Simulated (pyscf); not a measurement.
Concerted two-bond exchange: O=Si: [singlet] + NH₃ -> HN=Si=O + H₂

Gas phase, singlet surface, charge 0. Bonds broken: N3–H4, N3–H5. Bonds formed: Si1–N3, H4–H5. Single points on ωB97X-D3(BJ)/def2-SVP structures (PySCF, gas phase).

Transition state (Å):

```xyz
6

Si     1.4873     1.0008     0.1813
O      1.9079     1.6290    -1.1489
N      0.0061     0.0595     0.4610
H     -1.4817    -0.3527    -0.1770
H     -0.6328    -0.6986    -0.2716
H     -0.2047    -0.2790     1.4056
```

One imaginary mode, 1400i cm⁻¹; descent along it reached the two sides named, in the forms told below.

```json
[
 {"bond": "N3–H4", "change": "breaks", "reactant side (Å)": "1.023", "saddle": "1.670", "product side": "3.5"},
 {"bond": "N3–H5", "change": "breaks", "reactant side (Å)": "1.021", "saddle": "1.233", "product side": "2.7"},
 {"bond": "Si1–N3", "change": "forms", "reactant side (Å)": "2.330", "saddle": "1.777", "product side": "1.526"},
 {"bond": "H4–H5", "change": "forms", "reactant side (Å)": "1.660", "saddle": "0.922", "product side": "0.761"}
]
```

Electronic energies relative to the separated reactants (kcal/mol):

```json
[
 {"level": "ωB97X-D3(BJ)/def2-TZVP", "barrier": "89.2", "reaction energy": "+37.7", "reverse barrier": "51.5"},
 {"level": "PBE/def2-TZVP", "barrier": "67.2", "reaction energy": "+37.7", "reverse barrier": "29.6"},
 {"level": "r²SCAN/def2-TZVP", "barrier": "70.5", "reaction energy": "+34.5", "reverse barrier": "36.0"},
 {"level": "B3LYP-D3(BJ)/def2-TZVP", "barrier": "77.6", "reaction energy": "+38.5", "reverse barrier": "39.1"},
 {"level": "PBE0-D3(BJ)/def2-TZVP", "barrier": "77.9", "reaction energy": "+39.1", "reverse barrier": "38.8"},
 {"level": "M06-2X/def2-TZVP", "barrier": "86.9", "reaction energy": "+38.0", "reverse barrier": "48.9"},
 {"level": "ωB97M-D3(BJ)/def2-TZVP", "barrier": "89.4", "reaction energy": "+41.7", "reverse barrier": "47.6"},
 {"level": "HF/def2-TZVP", "barrier": "113.4", "reaction energy": "+44.1", "reverse barrier": "69.3"}
]
```

With ωB97M-D3(BJ)/def2-TZVP energies and thermal terms (ideal gas, 1 atm, RRHO with modes under 100 cm⁻¹ raised to 100, one conformer, R ln 2 for chiral ones without a mode under 150 cm⁻¹), in kcal/mol:

```
T (K)   ΔH‡    ΔG‡     ΔH     ΔG
-----  ----  -----  -----  -----
298    83.2   91.5  +36.2  +37.2
600    84.0   99.6  +37.9  +37.5
900    85.0  107.2  +39.2  +37.0
1200   86.0  114.4  +40.3  +36.1
```

On the reactant side the descent ends in a bound adduct, 11.6 kcal/mol under the separated species and 100.8 kcal/mol under the saddle at ωB97X-D3(BJ)/def2-TZVP. The same reactants have a lower exit, to H₂N–Si:–OH [singlet] (barrier +6.8 kcal/mol at ωB97M-D3(BJ)/def2-TZVP, against +89.4 kcal/mol here). One saddle was located; it need not be the lowest between these sides. One closed-shell reference is unstable to symmetry breaking; treat the single-reference values with care.
